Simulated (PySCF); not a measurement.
# triplet [NO2]+: levels of theory compared

We compute a comparison of 4 runs (UHF/STO-3G, U-revPBE/def2-TZVPPD, U-wB97X/def2-TZVPPD, UB2PLYP/def2-TZVPPD) of triplet [NO2]+. Input form: a Python script.

The results are computed with PySCF 2.14.0.

1 further run of the same task is left out (set aside as unsound or not needed).

## (1) The structure to begin with

[NO2]+: 3 atoms, total charge +1, spin state triplet. As SMILES of the parent species, `O=[N+]=O`. The shape is that of a PBE0-D4/def2-TZVP optimisation. That shape belongs to the parent species and isn't relaxed for this state.

Bond lengths: O1–N2 1.110 Å, N2–O3 1.110 Å. Angles: O1–N2–O3 180.0°.

## (2) The energy at UHF/STO-3G (run 1)

File geometry.xyz:

```xyz
3
NO2
O     -0.572980     0.927020    -0.209580
N     -0.000010    -0.000010     0.000000
O      0.572990    -0.927010     0.209580
```

File calc.py:

```python
from pyscf import gto

mol = gto.M(
    atom='geometry.xyz',
    spin=2,
    charge=1,
    max_memory=1860,
    verbose=4,
    basis='sto-3g',
)

myscf = mol.UHF()
myscf.conv_tol = 1e-10
myscf.kernel()
if not myscf.converged:
    myscf = myscf.newton().run(myscf.mo_coeff, myscf.mo_occ)

etot = myscf.e_tot
print('E = %.10f Eh' % etot)
```

The run is started by

```bash
$ OMP_NUM_THREADS=1 python calc.py
```

Log:

```text
PySCF version 2.14.0

[INPUT] num. atoms = 3
[INPUT] num. electrons = 22
[INPUT] charge = 1
[INPUT] spin (= nelec alpha-beta = 2S) = 2
[INPUT] symmetry False subgroup None
[INPUT] Mole.unit = angstrom
[INPUT] Symbol           X                Y                Z      unit          X                Y                Z       unit  Magmom
[INPUT]  1 O     -0.572980000000   0.927020000000  -0.209580000000 AA   -1.082775274853   1.751813911994  -0.396048801186 Bohr   0.0
[INPUT]  2 N     -0.000010000000  -0.000010000000   0.000000000000 AA   -0.000018897261  -0.000018897261   0.000000000000 Bohr   0.0
[INPUT]  3 O      0.572990000000  -0.927010000000   0.209580000000 AA    1.082794172115  -1.751795014733   0.396048801186 Bohr   0.0

nuclear repulsion = 68.6641622036056
number of shells = 9
number of NR pGTOs = 45
number of NR cGTOs = 15
basis = sto-3g
ecp = {}

[... 18 lines left out ...]
[... the frontier-level lines of each cycle are left out ...]
[... 1 line left out ...]
[... 1 line left out ...]
[... 42 lines left out ...]
converged SCF energy = -200.811712679777  <S^2> = 2.0051428  2S+1 = 3.0034265
E = -200.8117126798 Eh
```

It took 0.54 s on 1 thread of Arm Neoverse V2, shared host; peak memory 0.12 GiB.

## (3) The energy at U-revPBE/def2-TZVPPD (run 2)

File input.py:

```python
from pyscf import gto, dft

molecule = gto.M(
    atom='''
O     -0.572980     0.927020    -0.209580
N     -0.000010    -0.000010     0.000000
O      0.572990    -0.927010     0.209580
''',
    basis='def2-tzvppd',
    spin=2,
    max_memory=1860,
    verbose=3,
    charge=1,
)

calc0 = dft.UKS(molecule)
calc0.xc = 'revpbe'
calc0.grids.level = 5
calc0.conv_tol = 1e-10
calc0.kernel()
if not calc0.converged:
    calc0 = calc0.newton().run(calc0.mo_coeff, calc0.mo_occ)

etot = calc0.e_tot
print(f'total energy: {etot:.8f} hartree')
```

The run is started by

```bash
$ OMP_NUM_THREADS=1 python input.py
```

Log:

```text
WARN: HOMO -0.0636665798143447 >= LUMO -0.397095980877126

WARN: HOMO -0.54356317734208 >= LUMO -0.711510975394543

WARN: HOMO -0.478931122699877 >= LUMO -0.718144132456902

WARN: HOMO -0.454558040911139 >= LUMO -0.680109389111567

WARN: HOMO -0.446513948686239 >= LUMO -0.683739829357268

WARN: HOMO -0.449387432515018 >= LUMO -0.681632673297687

WARN: HOMO -0.454209220894224 >= LUMO -0.67069150026711

WARN: HOMO -0.463226177864005 >= LUMO -0.665308656199467

WARN: HOMO -0.463692308202851 >= LUMO -0.663751859688641

WARN: HOMO -0.463882572245972 >= LUMO -0.663174493118788

WARN: HOMO -0.463890630432276 >= LUMO -0.663347993906825

WARN: HOMO -0.463825116360572 >= LUMO -0.663355054936083

WARN: HOMO -0.463862468850787 >= LUMO -0.663363412566611

WARN: HOMO -0.463846674505203 >= LUMO -0.663362281746018

WARN: HOMO -0.463847077535893 >= LUMO -0.663362719329058

WARN: HOMO -0.463847218501239 >= LUMO -0.663362589888301

converged SCF energy = -204.546604856739  <S^2> = 2.0033446  2S+1 = 3.0022289
total energy: -204.54660486 hartree
```

It took 23 s on 1 thread of Arm Neoverse V2, shared host; peak memory 0.62 GiB.

Run 3 isn't shown in full; the table further down has it.

## (4) A single-point energy at UB2PLYP/def2-TZVPPD (run 4)

File run.py:

```python
from pyscf import gto, dft, mp

mol = gto.M(
    atom=[
    ('O', (-0.572980, 0.927020, -0.209580)),
    ('N', (-0.000010, -0.000010, -0.000000)),
    ('O', (0.572990, -0.927010, 0.209580)),
],
    basis='def2-tzvppd',
    verbose=4,
    max_memory=1860,
    charge=1,
    spin=2,
)

ks = dft.UKS(mol)
ks.xc = '0.53*HF + 0.47*B88, 0.73*LYP'
ks.conv_tol = 1e-10
ks.grids.level = 5
ks.kernel()
if not ks.converged:
    ks = ks.newton().run(ks.mo_coeff, ks.mo_occ)

pt = mp.MP2(ks, frozen=3).run()
energy = ks.e_tot + 0.27 * pt.e_corr
print('PT2 part  %.8f' % (0.27 * pt.e_corr))
print('E(%s) = %.9f' % ('B2PLYP', energy))
```

The run is started by

```bash
$ OMP_NUM_THREADS=1 python run.py
```

Log:

```text
PySCF version 2.14.0

[INPUT] num. atoms = 3
[INPUT] num. electrons = 22
[INPUT] charge = 1
[INPUT] spin (= nelec alpha-beta = 2S) = 2
[INPUT] symmetry False subgroup None
[INPUT] Mole.unit = angstrom
[INPUT] Symbol           X                Y                Z      unit          X                Y                Z       unit  Magmom
[INPUT]  1 O     -0.572980000000   0.927020000000  -0.209580000000 AA   -1.082775274853   1.751813911994  -0.396048801186 Bohr   0.0
[INPUT]  2 N     -0.000010000000  -0.000010000000   0.000000000000 AA   -0.000018897261  -0.000018897261   0.000000000000 Bohr   0.0
[INPUT]  3 O      0.572990000000  -0.927010000000   0.209580000000 AA    1.082794172115  -1.751795014733   0.396048801186 Bohr   0.0

nuclear repulsion = 68.6641622036056
number of shells = 41
number of NR pGTOs = 162
number of NR cGTOs = 117
basis = def2-tzvppd
ecp = {}

[... 34 lines left out ...]
[... the frontier-level lines of each cycle are left out ...]
[... 1 line left out ...]
[... 1 line left out ...]
[... 58 lines left out ...]
converged SCF energy = -204.239749408527  <S^2> = 2.075275  2S+1 = 3.0497705
[... 1 line left out ...]
******** <class 'pyscf.mp.ump2.UMP2'> ********
nocc = (np.int64(9), np.int64(7)), nmo = (114, 114)
frozen orbitals 3
E(UMP2) = -204.927327740445  E_corr = -0.687578331917979
E(SCS-UMP2) = -204.903710282594  E_corr = -0.663960874066776
E_corr(same-spin) = -0.185922835655537
E_corr(oppo-spin) = -0.501655496262442
PT2 part  -0.18564615
E(B2PLYP) = -204.425395558
```

It took 26 s on 1 thread of Arm Neoverse V2, shared host; peak memory 0.62 GiB.

## (5) Overview of the runs

| run | level | integration grid | frozen core orbitals | energy (Eh) | HOMO energy (eV) | LUMO energy (eV) | ⟨S²⟩ | wall time |
| --- | --- | --- | --- | --- | --- | --- | --- | --- |
| 1 | UHF/STO-3G | – | – | -200.811713 | -19.80 | -8.31 | 2.005 | 0.54 s |
| 2 | U-revPBE/def2-TZVPPD | 5 | – | -204.546605 | -12.62 | – | 2.003 | 23 s |
| 3 | U-wB97X/def2-TZVPPD | 5 | – | -204.533078 | -17.10 | -14.28 | 2.005 | 37 s |
| 4 | UB2PLYP/def2-TZVPPD | 5 | 3 | -204.425396 | -16.09 | -14.79 | 2.075 | 26 s |

## (6) What came out

| quantity | value |
| --- | --- |
| run 4: total energy | -204.42540 Eh |
| run 4: HOMO energy (SCF part's orbitals) (highest over α and β) | -16.09 eV |
| run 4: LUMO energy (SCF part's orbitals) (lowest over α and β) | -14.79 eV |
| run 4: ⟨S²⟩ | 2.075 |

**Reading.** Totals of different functionals can't be ranked against each other. In run 1 the basis is minimal, so the values are rough. All runs together took 87 s, the longest 37 s.
